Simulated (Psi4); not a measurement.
# SiH2 (SMILES [SiH2]) at wB97X-V/aug-cc-pVTZ, part 2 of 2

Psi4 1.11.

## 3. The doublet cation, same level

Input file job.in:

```
memory 2200 mb

molecule geom {
  1 2
  Si
  H 1 R2
  H 1 R3 2 A3

  R2 = 1.525397
  R3 = 1.525426
  A3 = 91.17418
  symmetry c1
}

set basis aug-cc-pVTZ
set reference uks
set puream true
set e_convergence 1e-09
set d_convergence 1e-08
set scf_type pk
set dft_radial_points 99
set dft_spherical_points 590
set maxiter 100

energy_value = energy('wb97x-v')
```

The run is started by

```bash
$ psi4 job.in job.out -n 1
```

job.out:

```text
Psi4 1.11 release

   => Loading Basis Set <=

    Name: AUG-CC-PVTZ
    Role: ORBITAL
    Keyword: BASIS

         ---------------------------------------------------------
                                   SCF
                              UKS Reference
                        1 Threads,   2098 MiB Core
         ---------------------------------------------------------

  ==> Geometry <==

    Molecular point group: c1
    Full point group: Cs

    Geometry (in Angstrom), charge = 1, multiplicity = 2:

       Center              X                  Y                   Z               Mass
    ------------   -----------------  -----------------  -----------------  -----------------
         SI           0.051247337368     0.050206751630     0.000000000000    27.976926534650
         H            0.051247337368    -1.475190248370     0.000000000000     1.007825032230
         H           -1.473858352968     0.081465586872     0.000000000000     1.007825032230

  Running in c1 symmetry.

  Rotational constants: A =      7.86761  B =      7.04414  C =      3.71657 [cm^-1]
  Rotational constants: A = 235865.13956  B = 211177.90358  C = 111419.93252 [MHz]
  Nuclear repulsion =    9.956245088352896

  Charge       = 1
  Multiplicity = 2
  Electrons    = 15
  Nalpha       = 8
  Nbeta        = 7

  ==> Algorithm <==

  SCF Algorithm Type is PK.
  DIIS enabled.
  MOM disabled.
  Fractional occupation disabled.
  Guess Type is SAD.
  Energy threshold   = 1.00e-09
  Density threshold  = 1.00e-08
  Integral threshold = 1.00e-12

  ==> Primary Basis <==

  Basis Set: AUG-CC-PVTZ
    Blend: AUG-CC-PVTZ
    Number of shells: 34
    Number of basis functions: 96
    Number of Cartesian functions: 109
    Spherical Harmonics?: true
    Max angular momentum: 3

  ==> DFT Potential <==

   => LibXC <=

    Version 7.1.2

   => Composite Functional: WB97X-V <=

    wB97X-V Hyb-GGA Exchange-Correlation Functional

    Deriv               =              1
    GGA                 =           TRUE
    Meta                =          FALSE

    Exchange Hybrid     =           TRUE
    MP2 Hybrid          =          FALSE

   => Exchange-Correlation Functionals <=

    1.0000   wB97X-V range-separated functional

   => Exact (HF) Exchange <=

    0.8330            HF,LR [omega = 0.3000]
    0.1670               HF

   => LibXC Density Thresholds  <==

    XC_HYB_GGA_XC_WB97X_V:  1.00E-14

   => VV10 Non-Local Parameters <=

    VV10 B              =     6.0000E+00
    VV10 C              =     1.0000E-02

   => Molecular Quadrature <=

    Radial Scheme          =       TREUTLER
    Pruning Scheme         =           NONE
    Nuclear Scheme         =       TREUTLER

    Blocking Scheme        =         OCTREE
    BS radius alpha        =              1
    Pruning alpha          =              1
    Radial Points          =             99
    Spherical Points       =            590
    Total Points           =         171165
    Total Blocks           =           1332
    Max Points             =            256
    Max Functions          =             96
    Weights Tolerance      =       1.00E-15

  ==> Integral Setup <==

  Using in-core PK algorithm.
   Calculation information:
      Number of atoms:                   3
      Number of AO shells:              34
      Number of primitives:             86
      Number of atomic orbitals:       109
      Number of basis functions:        96

      Integral cutoff                 1.00e-12
      Number of threads:                 1

  Performing in-core PK
  Using 32524488 doubles for integral storage.
  We computed 177310 shell quartets total.
  Whereas there are 177310 unique shell quartets.

  Computing range-separated integrals for PK
  We computed 177310 wK shell quartets total.
  Whereas there are 177310 wK unique shell quartets.

  ==> DiskJK: Disk-Based J/K Matrices <==

    J tasked:                  Yes
    K tasked:                  Yes
    wK tasked:                 Yes
    Omega:               3.000E-01
    Memory [MiB]:             1098
    Schwarz Cutoff:          1E-12

  Cached 100.0% of DFT collocation blocks in 0.464 [GiB].

  Minimum eigenvalue in the overlap matrix is 3.3592324227E-04.
  Reciprocal condition number of the overlap matrix is 5.1459538542E-05.
    Using symmetric orthogonalization.

  ==> Pre-Iterations <==

  SCF Guess: Superposition of Atomic Densities via on-the-fly atomic UHF (no occupation information).

   -------------------------
    Irrep   Nso     Nmo
   -------------------------
     A         96      96
   -------------------------
    Total      96      96
   -------------------------

  ==> Iterations <==

                        Total Energy        Delta E     RMS |[F,P]|

   @UKS iter SAD:  -290.02300183556474   -2.90023e+02   0.00000e+00
   @UKS iter   1:  -290.19336649828352   -1.70365e-01   1.85046e-03 ADIIS/DIIS
   @UKS iter   2:  -290.21986070242087   -2.64942e-02   3.91554e-04 ADIIS/DIIS
   @UKS iter   3:  -290.22138035976531   -1.51966e-03   1.14974e-04 ADIIS/DIIS
   @UKS iter   4:  -290.22165798812085   -2.77628e-04   4.14388e-05 DIIS
   @UKS iter   5:  -290.22169886880050   -4.08807e-05   1.90713e-05 DIIS
   @UKS iter   6:  -290.22170917431720   -1.03055e-05   6.40687e-06 DIIS
   @UKS iter   7:  -290.22171032222201   -1.14790e-06   1.60776e-06 DIIS
   @UKS iter   8:  -290.22171038568047   -6.34585e-08   3.31282e-07 DIIS
   @UKS iter   9:  -290.22171038775281   -2.07234e-09   4.94715e-08 DIIS
   @UKS iter  10:  -290.22171038779391   -4.10978e-11   7.25540e-09 DIIS
  Energy and wave function converged.

  ==> Post-Iterations <==

   Electrons on quadrature grid:
      Nalpha   =    8.0000000862 ; deviation = 8.620e-08
      Nbeta    =    7.0000000662 ; deviation = 6.623e-08
      Ntotal   =   15.0000001524 ; deviation = 1.524e-07

   @Spin Contamination Metric:   3.446365039E-03
   @S^2 Expected:                7.500000000E-01
   @S^2 Observed:                7.534463650E-01
   @S   Expected:                5.000000000E-01
   @S   Observed:                5.000000000E-01

    Orbital Energies [Eh]
    ---------------------

    Alpha Occupied:

       1A    -66.527806     2A     -5.756026     3A     -4.112462
       4A     -4.105849     5A     -4.100069     6A     -0.929480
       7A     -0.714939     8A     -0.665727

    Alpha Virtual:

       9A     -0.304489    10A     -0.159029    11A     -0.119208
      12A     -0.081677    13A     -0.072413    14A     -0.069984
      15A     -0.067341    16A     -0.059095    17A     -0.052559
      18A     -0.047246    19A     -0.026190    20A     -0.015625
      21A      0.062190    22A      0.075532    23A      0.081565
      24A      0.082135    25A      0.090672    26A      0.112439
      27A      0.112965    28A      0.158977    29A      0.179499
      30A      0.184809    31A      0.192119    32A      0.197507
      33A      0.213401    34A      0.221429    35A      0.248789
      36A      0.281985    37A      0.329648    38A      0.336796
      39A      0.351696    40A      0.367587    41A      0.371638
      42A      0.378070    43A      0.416781    44A      0.422240
      45A      0.514574    46A      0.592448    47A      0.712664
      48A      0.712699    49A      0.719054    50A      0.720464
      51A      0.777020    52A      0.787001    53A      0.794945
      54A      0.880257    55A      0.890346    56A      0.892542
      57A      0.898622    58A      0.930190    59A      0.942358
      60A      0.942561    61A      1.010099    62A      1.037745
      63A      1.041953    64A      1.056681    65A      1.082268
      66A      1.094651    67A      1.156935    68A      1.169440
      69A      1.275698    70A      1.408206    71A      1.443063
      72A      1.507622    73A      1.527500    74A      1.752997
      75A      2.175654    76A      2.346794    77A      2.498081
      78A      2.555473    79A      2.890094    80A      3.481428
      81A      3.497267    82A      3.518117    83A      3.569365
      84A      3.623831    85A      3.655700    86A      3.684611
      87A      3.697683    88A      3.824672    89A      3.874209
      90A      3.875710    91A      3.889017    92A      3.907074
      93A      4.012054    94A      4.055475    95A      4.495211
      96A      5.275619

    Beta Occupied:

       1A    -66.524421     2A     -5.751619     3A     -4.109558
       4A     -4.097601     5A     -4.095941     6A     -0.893930
       7A     -0.695919

    Beta Virtual:

       8A     -0.361103     9A     -0.289876    10A     -0.129066
      11A     -0.112594    12A     -0.075099    13A     -0.068196
      14A     -0.063958    15A     -0.061343    16A     -0.045358
      17A     -0.045263    18A     -0.039515    19A     -0.022009
      20A     -0.012692    21A      0.068072    22A      0.083856
      23A      0.084738    24A      0.088609    25A      0.105541
      26A      0.115194    27A      0.124756    28A      0.163111
      29A      0.183677    30A      0.194788    31A      0.196036
      32A      0.207221    33A      0.223967    34A      0.229720
      35A      0.253000    36A      0.287872    37A      0.338263
      38A      0.342546    39A      0.356410    40A      0.372033
      41A      0.379981    42A      0.380954    43A      0.421093
      44A      0.431090    45A      0.523906    46A      0.599789
      47A      0.714900    48A      0.718995    49A      0.721735
      50A      0.722831    51A      0.782307    52A      0.798240
      53A      0.806294    54A      0.884170    55A      0.898888
      56A      0.902459    57A      0.904925    58A      0.937643
      59A      0.957986    60A      0.959772    61A      1.019218
      62A      1.050594    63A      1.051254    64A      1.075764
      65A      1.093470    66A      1.100914    67A      1.165127
      68A      1.180219    69A      1.283101    70A      1.425234
      71A      1.452938    72A      1.517749    73A      1.536424
      74A      1.761403    75A      2.182924    76A      2.366543
      77A      2.511612    78A      2.575812    79A      2.905574
      80A      3.494733    81A      3.511552    82A      3.530737
      83A      3.581814    84A      3.635813    85A      3.668939
      86A      3.696916    87A      3.709921    88A      3.840460
      89A      3.890936    90A      3.892497    91A      3.907552
      92A      3.925965    93A      4.028932    94A      4.071809
      95A      4.512687    96A      5.288304

    Final Occupation by Irrep:
              A
    DOCC [     7 ]
    SOCC [     1 ]
    NA   [     8 ]
    NB   [     7 ]

  @UKS Final Energy:  -290.22171038779391

   => Energetics <=

    Nuclear Repulsion Energy =              9.9562450883528957
    One-Electron Energy =                -416.4982035551860804
    Two-Electron Energy =                 132.1124414109711438
    DFT Exchange-Correlation Energy =     -15.8571101749442960
    Empirical Dispersion Energy =           0.0000000000000000
    VV10 Nonlocal Energy =                  0.0649168430124859
    Total Energy =                       -290.2217103877938484

  UHF NO Occupations:
  HONO-2 :    6  A 1.9994367
  HONO-1 :    7  A 1.9988413
  HONO-0 :    8  A 1.0000000
  LUNO+0 :    9  A 0.0011587
  LUNO+1 :   10  A 0.0005633
  LUNO+2 :   11  A 0.0000008
  LUNO+3 :   12  A 0.0000007

Computation Completed

Properties will be evaluated at   0.000000,   0.000000,   0.000000 [a0]

Properties computed using the SCF density matrix

 Multipole Moments:

 ------------------------------------------------------------------------------------
     Multipole            Electronic (a.u.)      Nuclear  (a.u.)        Total (a.u.)
 ------------------------------------------------------------------------------------

 L = 1.  Multiply by 2.5417464519 to convert [e a0] to [Debye]
 Dipole X            :          1.3854842           -1.3325372            0.0529471
 Dipole Y            :          1.3573492           -1.3054798            0.0518695
 Dipole Z            :         -0.0000000            0.0000000           -0.0000000
 Magnitude           :                                                    0.0741204

 ------------------------------------------------------------------------------------

	total time  =         45 seconds =       0.75 minutes

    Psi4 run time: 0:00:44.51
```

Run time: 46 s. Hardware: 1 thread of AMD EPYC 7R43 (Zen 3), shared host; peak memory 1.1 GiB.

## 4. Results

The summary covers parts 1 to 2.

Level: wB97X-V/aug-cc-pVTZ.

```
                                          quantity          value
                        singlet SiH2: total energy  -290.56845 Eh
                       singlet SiH2: dipole moment         0.23 D
                         singlet SiH2: HOMO energy       -9.14 eV
                         singlet SiH2: LUMO energy       -1.00 eV
                       singlet SiH2: HOMO–LUMO gap        8.14 eV
                      doublet cation: total energy  -290.22171 Eh
doublet cation: HOMO energy (highest over α and β)      -18.12 eV
 doublet cation: LUMO energy (lowest over α and β)       -9.83 eV
                              doublet cation: ⟨S²⟩          0.753
vertical ionisation energy (to the doublet cation)       9.435 eV
```

**Reading.** Removing an electron at fixed nuclei costs 9.44 eV (910 kJ/mol). −ε(HOMO) before ionisation, 9.14 eV, is 0.29 eV below this ionisation energy.
